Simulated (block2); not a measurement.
# MgH (SMILES [MgH]) at DMRG/STO-3G, part 2 of 2

block2 0.5.4. The steps go on from the part before.

### 3 The distorted shape: a single-point energy at DMRG/STO-3G

run_dmrg.py

```python
import numpy as np
from pyscf import cc, dft, gto, mcscf, mp, scf
from pyblock2._pyscf.ao2mo import integrals as itg
from pyblock2.driver.core import DMRGDriver, SymmetryTypes

geom = """
Mg    -0.965455     0.316974    -0.501428
H      0.742670    -0.243830     0.385720
"""
mol = gto.M(
    atom=geom,
    basis="sto-3g",
    spin=1,
    verbose=3,
)
print("basis functions               : %d" % (mol.nao))
mf = scf.ROHF(mol)
mf.conv_tol = 1e-10
mf.max_cycle = 200
mf.kernel()
if not mf.converged:
    mf = mf.newton().run(mf.mo_coeff, mf.mo_occ)
print("E(HF)                         : %.10f" % (mf.e_tot))
# single-reference ladder for comparison
ref = scf.UHF(mol).run(mf.make_rdm1(), conv_tol=1e-10)
pt = mp.MP2(ref, frozen=1).run()
mycc = cc.CCSD(ref, frozen=1)
mycc.max_cycle = 150
mycc.kernel()
print("MP2 total energy              : %.10f" % (pt.e_tot))
if mycc.converged:
    print(f"E(CCSD)                       : {mycc.e_tot:.10f}")
    print(f"E(CCSD(T))                    : {mycc.e_tot + mycc.ccsd_t():.10f}")
# a few density functionals on the same geometry and basis
ks = dft.UKS(mol, xc="hse06").set(conv_tol=1e-9, verbose=3).run(mf.make_rdm1())
if ks.converged:
    print("E(HSE06)                      : %.8f" % (ks.e_tot))
ks = dft.UKS(mol, xc="pbe0").set(conv_tol=1e-9, verbose=3).run(mf.make_rdm1())
if ks.converged:
    print("E(PBE0)                       : %.8f" % (ks.e_tot))
ks = dft.UKS(mol, xc="bhandhlyp").set(conv_tol=1e-9, verbose=3).run(mf.make_rdm1())
if ks.converged:
    print("E(BHLYP)                      : %.8f" % (ks.e_tot))
ks = dft.UKS(mol, xc="lda,vwn5").set(conv_tol=1e-9, verbose=3).run(mf.make_rdm1())
if ks.converged:
    print(f"E(SVWN5)                      : {ks.e_tot:.8f}")
# natural orbitals of MP2 give a compact matrix product state
occ_no, mo = mcscf.addons.make_natural_orbitals(mp.MP2(mf.to_uhf(), frozen=1).run())
mf.mo_coeff = mo
ncas, n_elec, spin, ecore, h1e, g2e, orb_sym = itg.get_rhf_integrals(mf, ncore=1, ncas=9, pg_symm=False, g2e_symm=1)
driver = DMRGDriver(scratch="./tmp", symm_type=SymmetryTypes.SU2, stack_mem=1500 << 20, n_threads=1)
# orbital ordering
idx = driver.orbital_reordering(h1e, g2e, method="fiedler")
print("orbital order:", idx.tolist())
h1e = h1e[np.ix_(idx, idx)]
g2e = g2e[np.ix_(idx, idx, idx, idx)]
orb_sym = np.array(orb_sym)[idx]
driver.initialize_system(n_sites=ncas, n_elec=n_elec, spin=spin, orb_sym=orb_sym)
mpo = driver.get_qc_mpo(h1e=h1e, g2e=g2e, ecore=ecore, iprint=1)
occs = np.array([1.8] * 5 + [1.0] * 1 + [0.2] * 3)[idx]
ket = driver.get_random_mps(tag="GS", bond_dim=12, nroots=1, occs=occs)
bond_dims = [12] * 2 + [25] * 4 + [50] * 3 + [100] * 3
noises = [0.001] * 2 + [0.0001] * 4 + [0.0001] * 3 + [1e-05] * 3 + [0]
thrds = [1e-08] * 12
e = driver.dmrg(mpo, ket, n_sweeps=18, tol=1e-07, bond_dims=bond_dims, noises=noises, thrds=thrds, iprint=1)
ms, dws, es = driver.get_dmrg_results()
print("discarded weight              : %.3e" % (dws[-1]))
print(f"E(final)                      : {e:.10f}")
dm1 = driver.get_1pdm(ket)
print("natural occupations           :", np.round(np.linalg.eigvalsh(dm1)[::-1], 5).tolist())
c_act = mf.mo_coeff[:, 1:10][:, idx]
dm_ao = c_act @ dm1 @ c_act.T + 2 * mf.mo_coeff[:, :1] @ mf.mo_coeff[:, :1].T
print("dipole / D                    :", np.round(scf.hf.dip_moment(mol, dm_ao, verbose=0), 4).tolist())
print(f"largest bipartite entropy     : {max(driver.get_bipartite_entanglement(ket)):.4f}")
csf, coef = driver.get_csf_coefficients(ket, cutoff=0.08, iprint=1)
print(f"leading coefficient squared   : {np.max(np.abs(coef)) ** 2:.4f}")
# exact diagonalisation in the same space
ci = mcscf.CASCI(mf, 9, (6, 5))
ci.fix_spin_(ss=0.75)
ci.fcisolver.conv_tol = 1e-10
ci.fcisolver.max_cycle = 200
ci.kernel()
print(f"E(FCI)                        : {ci.e_tot:.10f}")
```

Launch:

```sh
$ python run_dmrg.py
```

Log:

```text
basis functions               : 10
converged SCF energy = -197.528267424176
E(HF)                         : -197.5282674242
converged SCF energy = -197.534732559693  <S^2> = 0.79421223  2S+1 = 2.0437341
E(UMP2) = -197.565034095433  E_corr = -0.0303015357395642
E(SCS-UMP2) = -197.566558573781  E_corr = -0.0318260140874392
E(UCCSD) = -197.5773277249648  E_corr = -0.04259516527127735
MP2 total energy              : -197.5650340954
E(CCSD)                       : -197.5773277250
UCCSD(T) correction = -0.00117556167492325
E(CCSD(T))                    : -197.5785032866
converged SCF energy = -197.907138230742  <S^2> = 0.76028528  2S+1 = 2.010259
E(HSE06)                      : -197.90713823
converged SCF energy = -197.893324865433  <S^2> = 0.76065555  2S+1 = 2.0106273
E(PBE0)                       : -197.89332487
converged SCF energy = -198.000445675225  <S^2> = 0.76879802  2S+1 = 2.0187105
E(BHLYP)                      : -198.00044568
converged SCF energy = -197.01488360765  <S^2> = 0.75332994  2S+1 = 2.0033272
E(SVWN5)                      : -197.01488361
E(UMP2) = -197.560364066838  E_corr = -0.032096642662201
E(SCS-UMP2) = -197.562275053906  E_corr = -0.0340076297306507
orbital order: [4, 6, 5, 7, 8, 1, 0, 2, 3]
integral symmetrize error =  0.0
integral cutoff error =  0.0
mpo terms =       4113

Build MPO | Nsites =     9 | Nterms =       4113 | Algorithm = FastBIP | Cutoff = 1.00e-20
 Site =     0 /     9 .. Mmpo =    14 DW = 0.00e+00 NNZ =       14 SPT = 0.0000 Tmvc = 0.000 T = 0.001
 Site =     1 /     9 .. Mmpo =    40 DW = 0.00e+00 NNZ =      161 SPT = 0.7125 Tmvc = 0.000 T = 0.001
 Site =     2 /     9 .. Mmpo =    62 DW = 0.00e+00 NNZ =      307 SPT = 0.8762 Tmvc = 0.000 T = 0.001
 Site =     3 /     9 .. Mmpo =    92 DW = 0.00e+00 NNZ =      499 SPT = 0.9125 Tmvc = 0.000 T = 0.001
 Site =     4 /     9 .. Mmpo =    92 DW = 0.00e+00 NNZ =     1948 SPT = 0.7698 Tmvc = 0.000 T = 0.002
 Site =     5 /     9 .. Mmpo =    62 DW = 0.00e+00 NNZ =      497 SPT = 0.9129 Tmvc = 0.000 T = 0.001
 Site =     6 /     9 .. Mmpo =    40 DW = 0.00e+00 NNZ =      309 SPT = 0.8754 Tmvc = 0.000 T = 0.000
 Site =     7 /     9 .. Mmpo =    14 DW = 0.00e+00 NNZ =      161 SPT = 0.7125 Tmvc = 0.000 T = 0.000
 Site =     8 /     9 .. Mmpo =     1 DW = 0.00e+00 NNZ =       14 SPT = 0.0000 Tmvc = 0.000 T = 0.000
Ttotal =      0.008 Tmvc-total = 0.002 MPO bond dimension =    92 MaxDW = 0.00e+00
NNZ =         3910 SIZE =        25980 SPT = 0.8495

Rank =     0 Ttotal =      0.008 MPO method = FastBipartite bond dimension =      92 NNZ =         3910 SIZE =        25980 SPT = 0.8495

Sweep =    0 | Direction =  forward | Bond dimension =   12 | Noise =  1.00e-03 | Dav threshold =  1.00e-08
Time elapsed =      0.026 | E =    -197.5660897071 | DW = 1.93764e-05

Sweep =    1 | Direction = backward | Bond dimension =   12 | Noise =  1.00e-03 | Dav threshold =  1.00e-08
Time elapsed =      0.052 | E =    -197.5708130378 | DE = -4.72e-03 | DW = 1.40424e-04

Sweep =    2 | Direction =  forward | Bond dimension =   25 | Noise =  1.00e-04 | Dav threshold =  1.00e-08
Time elapsed =      0.090 | E =    -197.5767200331 | DE = -5.91e-03 | DW = 1.47028e-06

Sweep =    3 | Direction = backward | Bond dimension =   25 | Noise =  1.00e-04 | Dav threshold =  1.00e-08
Time elapsed =      0.177 | E =    -197.5771437744 | DE = -4.24e-04 | DW = 3.63281e-06

Sweep =    4 | Direction =  forward | Bond dimension =   25 | Noise =  1.00e-04 | Dav threshold =  1.00e-08
Time elapsed =      0.259 | E =    -197.5783816062 | DE = -1.24e-03 | DW = 1.93485e-05

Sweep =    5 | Direction = backward | Bond dimension =   25 | Noise =  1.00e-04 | Dav threshold =  1.00e-08
Time elapsed =      0.325 | E =    -197.5783901220 | DE = -8.52e-06 | DW = 1.33198e-05

Sweep =    6 | Direction =  forward | Bond dimension =   50 | Noise =  1.00e-04 | Dav threshold =  1.00e-08
Time elapsed =      0.431 | E =    -197.5786122224 | DE = -2.22e-04 | DW = 3.27402e-07

Sweep =    7 | Direction = backward | Bond dimension =   50 | Noise =  1.00e-04 | Dav threshold =  1.00e-08
Time elapsed =      0.546 | E =    -197.5786253369 | DE = -1.31e-05 | DW = 1.98330e-07

Sweep =    8 | Direction =  forward | Bond dimension =   50 | Noise =  1.00e-04 | Dav threshold =  1.00e-08
Time elapsed =      0.684 | E =    -197.5786264254 | DE = -1.09e-06 | DW = 4.95658e-07

Sweep =    9 | Direction = backward | Bond dimension =  100 | Noise =  1.00e-05 | Dav threshold =  1.00e-08
Time elapsed =      0.836 | E =    -197.5786405810 | DE = -1.42e-05 | DW = 4.66806e-09

Sweep =   10 | Direction =  forward | Bond dimension =  100 | Noise =  1.00e-05 | Dav threshold =  1.00e-08
Time elapsed =      1.004 | E =    -197.5786410886 | DE = -5.08e-07 | DW = 9.27318e-09

Sweep =   11 | Direction = backward | Bond dimension =  100 | Noise =  1.00e-05 | Dav threshold =  1.00e-08
Time elapsed =      1.177 | E =    -197.5786419709 | DE = -8.82e-07 | DW = 4.75963e-09

Sweep =   12 | Direction =  forward | Bond dimension =  100 | Noise =  0.00e+00 | Dav threshold =  1.00e-08
Time elapsed =      1.395 | E =    -197.5786419715 | DE = -5.91e-10 | DW = 1.21028e-10

discarded weight              : 1.210e-10
E(final)                      : -197.5786419715
natural occupations           : [1.99972, 1.99792, 1.99748, 1.99748, 1.93916, 0.99448, 0.04417, 0.0148, 0.0148]
dipole / D                    : [-2.4457, 0.803, -1.2702]
largest bipartite entropy     : 0.3176
mps center changed (temporarily)
DTRIE T =      0.000
Number of CSF =          4 (cutoff =      0.08)
Sum of weights of included CSF =    0.974834054647699

CSF          0 20-002222  =   -0.959401410867945
CSF          1 -02002222  =   -0.160646950976505
CSF          2 -+-002222  =   -0.144278972324236
CSF          3 02-002222  =    0.088085882860482
leading coefficient squared   : 0.9205
CASCI E = -197.578641972992  E(CI) = -65.0956240695583  S^2 = 0.7500000
E(FCI)                        : -197.5786419730
```

Run time: 4.2 s. Hardware: 1 thread of Intel Xeon 6975P-C (Granite Rapids), shared host; peak memory 0.28 GiB.

### 4 Summary of results

What follows sums up all 2 parts.

At DMRG/STO-3G, 1 core orbital frozen:

| quantity | value |
| --- | --- |
| run 1, DMRG/STO-3G: total energy | -197.60281 Eh |
| run 1, DMRG/STO-3G: dipole moment (of the density that the program reports) | 2.71 D |
| distorted shape: total energy | -197.57864 Eh |
| distorted shape: dipole moment (of the density that the program reports) | 2.87 D |
| energy change with the Mg1–H2 bond stretched from 1.743 to 2.005 Å | 0.658 eV |

With the Mg1–H2 bond stretched from 1.743 to 2.005 Å the energy rises by 0.66 eV (15.2 kcal/mol). The first shape isn't relaxed at this level, so the change isn't measured from a minimum. The minimal basis adds a large error of its own.
